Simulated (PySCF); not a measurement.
# One shape, several levels: singlet [C3H7]−

Wanted: a comparison of 6 runs (B3LYP/6-311+G**, M06-L/6-311+G**, PBE/6-311+G**, PBE0/6-311+G**, SVWN5/6-311+G**, CCSD(T)/6-311+G**) of singlet [C3H7]−. The job is set up through a Python script.

Program for the calculation: PySCF 2.14.0.

1 further run of the same task is left out (set aside as unsound or not needed).

## Step 1: Starting point

[C3H7]− has 10 atoms, charge -1, and is taken as a singlet. SMILES of the parent species: `C[CH]C`. The shape is that of a PBE0-D4/def2-TZVP optimisation. That shape belongs to the parent species and isn't relaxed for this state.

Bond lengths: C1–C2 1.481 Å, C2–C3 1.481 Å, C1–H4 1.096 Å, C1–H5 1.092 Å, C1–H6 1.102 Å, C2–H7 1.084 Å, C3–H8 1.096 Å, C3–H9 1.092 Å, C3–H10 1.102 Å. Some angles: C1–C2–C3 120.7°, C1–C2–H7 119.0°, C3–C2–H7 119.0°, C2–C1–H4 111.4°, C2–C1–H5 112.2°, C2–C1–H6 111.9°, C2–C3–H8 111.4°, C2–C3–H9 112.2°, C2–C3–H10 111.9°, H4–C1–H5 108.1°.

## Step 2: The energy at B3LYP/6-311+G(d,p) (run 1)

File input.py:

```python
from pyscf import gto, dft

molecule = gto.Mole()
molecule.atom = [
    ('C', (-0.670800, 0.774700, -0.789100)),
    ('C', (0.422000, -0.150000, -0.409900)),
    ('C', (0.462500, -0.759500, 0.939200)),
    ('H', (-1.652400, 0.364700, -0.523700)),
    ('H', (-0.672300, 0.993600, -1.858600)),
    ('H', (-0.593400, 1.739600, -0.262500)),
    ('H', (1.301400, -0.211400, -1.041000)),
    ('H', (-0.510700, -1.180900, 1.217600)),
    ('H', (1.208800, -1.552900, 1.010400)),
    ('H', (0.704900, -0.018000, 1.717600)),
]
molecule.charge = -1
molecule.verbose = 4
molecule.max_memory = 1860
molecule.basis = '6-311+g**'
molecule.spin = 0
molecule.build()

myscf = dft.RKS(molecule)
myscf.xc = 'b3lyp'
myscf.conv_tol = 1e-10
myscf.grids.level = 5
myscf.kernel()
if not myscf.converged:
    myscf = myscf.newton().run(myscf.mo_coeff, myscf.mo_occ)

e_final = myscf.e_tot
print(f'total energy: {e_final:.8f} hartree')
```

Command:

```bash
$ OMP_NUM_THREADS=1 python input.py
```

What it wrote:

```text
PySCF version 2.14.0

[... 84 lines left out ...]
converged SCF energy = -118.488163240681
total energy: -118.48816324 hartree
```

Wall time 35 s (1 thread of Intel Xeon at 2.70GHz, shared host); peak memory 0.56 GiB.

## Step 3: A single-point energy at M06-L/6-311+G(d,p) (run 2)

File geometry.xyz:

```xyz
10

C     -0.670800     0.774700    -0.789100
C      0.422000    -0.150000    -0.409900
C      0.462500    -0.759500     0.939200
H     -1.652400     0.364700    -0.523700
H     -0.672300     0.993600    -1.858600
H     -0.593400     1.739600    -0.262500
H      1.301400    -0.211400    -1.041000
H     -0.510700    -1.180900     1.217600
H      1.208800    -1.552900     1.010400
H      0.704900    -0.018000     1.717600
```

File job.py:

```python
from pyscf import gto, dft

mol = gto.M(
    atom='geometry.xyz',
    spin=0,
    charge=-1,
    basis='6-311+g**',
    verbose=3,
    max_memory=1860,
)

myscf = dft.RKS(mol, xc='m06-l')
myscf.conv_tol = 1e-10
myscf.grids.level = 5
myscf.kernel()
if not myscf.converged:
    myscf = myscf.newton().run(myscf.mo_coeff, myscf.mo_occ)

etot = myscf.e_tot
print('E = %.10f Eh' % etot)
```

Command:

```bash
$ OMP_NUM_THREADS=1 python job.py
```

What it wrote:

```text
converged SCF energy = -118.454256300234
E = -118.4542563002 Eh
```

Wall time 54 s (1 thread of Intel Xeon at 2.70GHz, shared host); peak memory 0.61 GiB.

Run 3 isn't shown in full; the table further down has it.

## Step 4: A single-point energy at PBE0/6-311+G(d,p) (run 4)

File start.xyz:

```xyz
10

C     -0.670800     0.774700    -0.789100
C      0.422000    -0.150000    -0.409900
C      0.462500    -0.759500     0.939200
H     -1.652400     0.364700    -0.523700
H     -0.672300     0.993600    -1.858600
H     -0.593400     1.739600    -0.262500
H      1.301400    -0.211400    -1.041000
H     -0.510700    -1.180900     1.217600
H      1.208800    -1.552900     1.010400
H      0.704900    -0.018000     1.717600
```

File calc.py:

```python
from pyscf import gto, dft

molecule = gto.M(
    atom='start.xyz',
    charge=-1,
    basis='6-311+g**',
    verbose=3,
    max_memory=1860,
    spin=0,
)

mf = dft.RKS(molecule)
mf.xc = 'pbe0'
mf.grids.level = 5
mf.conv_tol = 1e-10
mf.kernel()
if not mf.converged:
    mf = mf.newton().run(mf.mo_coeff, mf.mo_occ)

e_final = mf.e_tot
print('E(%s) = %.9f' % ('PBE0', e_final))
```

Command:

```bash
$ OMP_NUM_THREADS=1 python calc.py
```

What it wrote:

```text
converged SCF energy = -118.322835918412
E(PBE0) = -118.322835918
```

Wall time 33 s (1 thread of Intel Xeon at 2.70GHz, shared host); peak memory 0.55 GiB.

Run 5 isn't shown in full; the table further down has it.

## Step 5: The energy at CCSD(T)/6-311+G(d,p) (run 6)

File job.py:

```python
from pyscf import gto, scf, cc

molecule = gto.M(
    atom=[
    ('C', (-0.670800, 0.774700, -0.789100)),
    ('C', (0.422000, -0.150000, -0.409900)),
    ('C', (0.462500, -0.759500, 0.939200)),
    ('H', (-1.652400, 0.364700, -0.523700)),
    ('H', (-0.672300, 0.993600, -1.858600)),
    ('H', (-0.593400, 1.739600, -0.262500)),
    ('H', (1.301400, -0.211400, -1.041000)),
    ('H', (-0.510700, -1.180900, 1.217600)),
    ('H', (1.208800, -1.552900, 1.010400)),
    ('H', (0.704900, -0.018000, 1.717600)),
],
    charge=-1,
    max_memory=1860,
    basis='6-311+g**',
    verbose=3,
)

mf = scf.RHF(molecule)
mf.conv_tol = 1e-10
mf.kernel()
if not mf.converged:
    mf = mf.newton().run(mf.mo_coeff, mf.mo_occ)

mycc = cc.CCSD(mf, frozen=3)
mycc.kernel()
e_t = mycc.ccsd_t()
energy = mycc.e_tot + e_t
print(f'total energy: {energy:.8f} hartree')
```

Command:

```bash
$ OMP_NUM_THREADS=1 python job.py
```

What it wrote:

```text
converged SCF energy = -117.581945532658
E(CCSD) = -118.1077403474854  E_corr = -0.5257948148279115
CCSD(T) correction = -0.0184996224381327
total energy: -118.12623997 hartree
```

It took 69 s on 1 thread of Intel Xeon at 2.70GHz, shared host; peak memory 0.81 GiB.

## Step 6: Overview of the runs

```tsv
run	level	integration grid	frozen core orbitals	energy (Eh)	HOMO energy (eV)	LUMO energy (eV)	HOMO–LUMO gap (eV)	wall time
1	B3LYP/6-311+G**	5	–	-118.488163	2.59	4.05	1.45	35 s
2	M06-L/6-311+G**	5	–	-118.454256	3.35	4.40	1.05	54 s
3	PBE/6-311+G**	5	–	-118.304944	3.24	3.70	0.47	32 s
4	PBE0/6-311+G**	5	–	-118.322836	2.52	4.27	1.76	33 s
5	SVWN5/6-311+G**	5	–	-117.340491	3.11	3.64	0.53	23 s
6	CCSD(T)/6-311+G**	–	3	-118.126240	0.58	5.77	5.19	69 s
```

## Step 7: Outcome

```
                                                    quantity          value
                                         run 6: total energy  -118.12624 Eh
                  run 6: HOMO energy (Hartree–Fock orbitals)        0.58 eV
                  run 6: LUMO energy (Hartree–Fock orbitals)        5.77 eV
run 6: HOMO–LUMO gap (to an unbound level, set by the basis)        5.19 eV
          run 6: correlation energy (3 core orbitals frozen)     -544.3 mEh
                                       run 6: (T) correction     -18.50 mEh
                                        run 6: T1 diagnostic          0.015
```

In words: Over runs 1, 2, 3, 4, 5 the HOMO–LUMO gap runs from 0.47 eV (PBE/6-311+G**) to 1.76 eV (PBE0/6-311+G**). The empty levels of an anion lie above zero and hang on the basis. Totals of different functionals can't be ranked against each other. In runs 1, 2, 3, 4, 5, 6 the HOMO lies above zero, so the outermost electron may be held by the basis alone. All runs together took 4.1 min, the longest 69 s.
